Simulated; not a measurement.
Born–Oppenheimer molecular dynamics of C$_{3}$H$_{5}$ (8 atoms, charge 1, multiplicity 1). It starts from a relaxed structure.

The calculation used an electronic-structure code, UKS r2SCAN-D4/STO-3G.

* ensemble: NVT, Langevin thermostat
* time step: 0.25 fs
* steps asked: 250
* set temperature: 1500 K
* friction: 0.005 /fs
* seed: 614492

Frames 2.5 fs apart, positions in Å, forces in eV/Å.

Velocities at 30.0 fs (Å/ps):

```
C -7.42 13.41 -10.42
C 1.03 9.29 -2.41
C 3.17 -5.14 14.07
H 18.96 28.70 -23.51
H -12.26 -7.71 -31.19
H 44.91 -45.07 -66.55
H 50.65 27.44 -1.57
H 15.13 38.34 57.08
```

```xyz
8
Properties=species:S:1:pos:R:3:forces:R:3 time_fs=30.0 energy_less_start_eV=0.489 T=1397
C -0.458 0.869 -0.801 0.78 0.81 1.11
C 0.513 0.470 0.174 -2.14 -0.66 0.02
C 0.257 -0.825 0.684 2.27 0.57 1.80
H -1.188 0.173 -1.307 0.60 0.30 0.04
H -0.563 1.985 -0.855 -0.44 -0.29 -0.68
H 1.008 1.215 0.862 0.06 -0.47 -1.03
H -0.241 -1.715 0.300 -0.82 -0.26 -1.13
H 0.718 -1.022 1.690 -0.31 -0.01 -0.13
8
Properties=species:S:1:pos:R:3:forces:R:3 time_fs=32.5 energy_less_start_eV=0.599 T=1186
C -0.471 0.902 -0.822 2.67 0.02 2.05
C 0.507 0.487 0.161 -4.24 -3.84 -2.03
C 0.272 -0.832 0.723 3.27 3.61 2.28
H -1.139 0.246 -1.372 -0.61 -0.97 -0.34
H -0.589 1.977 -0.957 -0.20 1.02 -0.40
H 1.150 1.109 0.704 1.45 2.17 1.14
H -0.165 -1.683 0.259 -1.45 -1.57 -1.08
H 0.733 -0.923 1.792 -0.90 -0.45 -1.62
8
Properties=species:S:1:pos:R:3:forces:R:3 time_fs=35.0 energy_less_start_eV=0.632 T=1075
C -0.470 0.935 -0.836 1.30 -0.05 0.16
C 0.486 0.489 0.139 -0.35 -1.21 0.35
C 0.302 -0.824 0.764 -0.21 0.94 -2.62
H -1.124 0.272 -1.456 -0.02 -0.31 0.69
H -0.610 2.021 -1.075 0.35 -0.17 0.24
H 1.337 1.085 0.599 -1.46 0.27 -0.41
H -0.175 -1.714 0.166 0.38 1.43 1.55
H 0.694 -0.847 1.807 0.02 -0.90 0.04
8
Properties=species:S:1:pos:R:3:forces:R:3 time_fs=37.5 energy_less_start_eV=1.023 T=792
C -0.463 0.974 -0.852 -0.05 -0.76 -1.53
C 0.457 0.488 0.121 2.51 0.36 1.35
C 0.329 -0.812 0.795 -1.53 0.71 -4.28
H -1.105 0.293 -1.509 0.26 0.21 1.34
H -0.602 2.050 -1.189 0.70 -0.54 0.77
H 1.434 1.087 0.476 -2.98 -0.55 -0.44
H -0.162 -1.684 0.168 0.50 1.33 1.88
H 0.673 -0.843 1.829 0.59 -0.75 0.91
8
Properties=species:S:1:pos:R:3:forces:R:3 time_fs=40.0 energy_less_start_eV=1.000 T=845
C -0.456 1.015 -0.870 0.47 -1.80 -0.72
C 0.442 0.496 0.109 0.91 -0.39 0.35
C 0.347 -0.796 0.804 0.45 3.72 -0.24
H -1.067 0.333 -1.490 -0.75 -0.50 0.52
H -0.561 2.045 -1.261 0.69 0.56 0.62
H 1.372 1.051 0.323 -0.45 0.94 0.92
H -0.128 -1.571 0.263 -1.62 -2.25 -0.61
H 0.675 -0.874 1.885 0.29 -0.28 -0.84
8
Properties=species:S:1:pos:R:3:forces:R:3 time_fs=42.5 energy_less_start_eV=1.100 T=662
C -0.444 1.046 -0.890 1.23 -1.48 0.45
C 0.432 0.499 0.096 -0.70 -0.74 -0.31
C 0.364 -0.765 0.813 -0.11 2.27 0.17
H -1.056 0.371 -1.440 -1.99 -1.39 -0.64
H -0.500 2.072 -1.296 0.66 0.58 0.52
H 1.296 1.071 0.241 1.96 2.12 1.68
H -0.181 -1.554 0.339 -1.41 -1.66 -0.48
H 0.699 -0.920 1.901 0.36 0.30 -1.40
8
Properties=species:S:1:pos:R:3:forces:R:3 time_fs=45.0 energy_less_start_eV=0.865 T=880
C -0.425 1.065 -0.912 -0.94 -2.84 -0.82
C 0.418 0.498 0.078 3.23 2.51 0.75
C 0.377 -0.727 0.823 -3.29 -1.81 -2.28
H -1.148 0.349 -1.404 -0.19 0.75 0.36
H -0.420 2.114 -1.317 0.48 -0.30 0.55
H 1.314 1.190 0.271 -1.30 -0.74 0.81
H -0.297 -1.619 0.397 1.21 1.91 0.99
H 0.753 -0.935 1.858 0.80 0.51 -0.35
8
Properties=species:S:1:pos:R:3:forces:R:3 time_fs=47.5 energy_less_start_eV=0.735 T=1008
C -0.412 1.073 -0.937 -2.00 -2.91 -0.81
C 0.416 0.509 0.062 3.52 3.16 1.52
C 0.373 -0.697 0.822 -2.84 -1.76 -2.09
H -1.252 0.364 -1.364 1.16 1.74 0.53
H -0.311 2.142 -1.308 0.07 -0.83 0.31
H 1.265 1.284 0.344 -1.73 -1.82 0.05
H -0.318 -1.600 0.495 1.05 1.82 0.43
H 0.865 -0.923 1.790 0.77 0.60 0.06
8
Properties=species:S:1:pos:R:3:forces:R:3 time_fs=50.0 energy_less_start_eV=0.433 T=1303
C -0.411 1.070 -0.969 0.18 -1.16 1.33
C 0.423 0.535 0.055 -0.07 0.31 0.68
C 0.353 -0.673 0.814 1.76 2.07 0.39
H -1.292 0.476 -1.289 -0.19 0.27 -0.63
H -0.193 2.129 -1.275 -0.37 -0.45 -0.33
H 1.120 1.286 0.417 0.97 0.20 0.35
H -0.281 -1.493 0.605 -1.82 -1.86 -0.88
H 1.023 -0.862 1.722 -0.46 0.62 -0.91
8
Properties=species:S:1:pos:R:3:forces:R:3 time_fs=52.5 energy_less_start_eV=0.730 T=1158
C -0.410 1.063 -1.001 2.25 0.23 2.90
C 0.423 0.561 0.046 -2.48 -1.61 -0.39
C 0.341 -0.639 0.807 2.13 1.16 0.50
H -1.340 0.596 -1.250 -1.51 -0.87 -1.31
H -0.085 2.094 -1.248 -0.63 0.18 -0.97
H 1.016 1.291 0.498 2.54 1.80 0.61
H -0.345 -1.466 0.670 -0.92 -1.01 -0.50
H 1.160 -0.763 1.617 -1.37 0.11 -0.84
8
Properties=species:S:1:pos:R:3:forces:R:3 time_fs=55.0 energy_less_start_eV=1.042 T=913
C -0.403 1.056 -1.021 -0.32 1.00 1.66
C 0.406 0.583 0.033 0.29 1.20 2.35
C 0.331 -0.605 0.807 -1.46 -1.37 -1.25
H -1.449 0.692 -1.270 1.06 -0.17 -0.61
H -0.003 2.076 -1.266 -0.92 -0.22 -1.11
H 1.043 1.379 0.600 -0.21 -1.42 -2.00
H -0.462 -1.482 0.725 1.68 1.64 -0.03
H 1.218 -0.671 1.460 -0.12 -0.66 1.00
8
Properties=species:S:1:pos:R:3:forces:R:3 time_fs=57.5 energy_less_start_eV=1.366 T=746
C -0.395 1.050 -1.029 -2.48 2.22 -0.25
C 0.390 0.616 0.026 1.12 1.10 3.38
C 0.315 -0.571 0.801 -0.61 -0.74 -0.82
H -1.515 0.789 -1.339 2.72 -0.30 0.17
H 0.036 2.051 -1.333 -0.88 -0.52 -0.91
H 1.077 1.415 0.599 -0.84 -1.91 -2.48
H -0.500 -1.410 0.773 1.52 1.18 -0.11
H 1.273 -0.607 1.369 -0.55 -1.05 1.02
```

Of the whole run (62 fs, mean temperature of the second half 989 K): The mean temperature of the second half is 34 % below the set value. A run of 0.062 ps of so small a system gives no equilibrium averages. Limits of this set-up: minimal basis, the dipole of an ion depends on the origin.

Run time: 13 min on 1 thread of Arm Neoverse V1, with other jobs on the host, peak memory 0.13 GiB.
